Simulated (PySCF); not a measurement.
PySCF input:

```python
from pyscf import gto, scf, dft

mol = gto.M(
    atom='''
    C    -0.00084066    0.06417934   -1.20111192
    Si    0.00020234    0.04776781    0.68085373
    H     0.00228281   -0.95744935   -1.59188620
    H    -0.88652208    0.57124442   -1.58638550
    H     0.88111184    0.57700419   -1.58731491
    H    -1.21072394   -0.62626610    1.22079099
    H     1.21606260   -0.61835849    1.21951500
    ''',
    basis='def2-tzvpd',
    charge=0,
    spin=1,
    verbose=4,
)

mf = dft.UKS(mol, xc='pw6b95').density_fit(auxbasis='def2-universal-jkfit')
mf.grids.level = 3
mf.conv_tol = 1e-9
mf.max_cycle = 100
mf.max_memory = 1500
mf.kernel()
if not mf.converged:
    mf = mf.newton()
    mf.kernel(mf.make_rdm1())
for _ in range(2):
    mo, _, stable, _ = mf.stability(return_status=True)
    if stable:
        break
    mf.kernel(mf.make_rdm1(mo, mf.mo_occ))
mf.analyze()
```

Question: Predict the final energy.

Answer: -330.88785 Eh (PW6B95/def2-TZVPD).

It need not be the lowest isomer of its formula.
